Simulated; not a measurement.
Input for the program: R-BLYP/def2-TZVPPD on PH3 (SMILES P) with ghost functions. Files ending in .json are basis or fitting sets from the Basis Set Exchange.

Input:
```yaml
crystal:
  periodic: [false, false, false]
  atoms:
    - {symbol: P, position_ang: [0.18285659, -0.21928081, 3.73000697]}
    - {symbol: H, position_ang: [-0.80319020, -0.83555997, 2.91737809]}
    - {symbol: H, position_ang: [-0.02267637, 1.05992488, 3.15221420]}
    - {symbol: H, position_ang: [1.23785637, -0.54326857, 2.83877250]}
basis:
  gaussian:
    orbitals: def2-TZVPPD.json
    ghost_atoms:
      - {symbol: N, position_ang: [-0.47407844, 0.52883597, -0.25862598]}
      - {symbol: N, position_ang: [0.54419226, 0.13944552, -0.29480866]}
hamiltonian:
  xc: {name: BLYP}
scf: {lower_state_search: off}
```

Question: Predict the final total energy.

Answer: -343.1442 hartree.
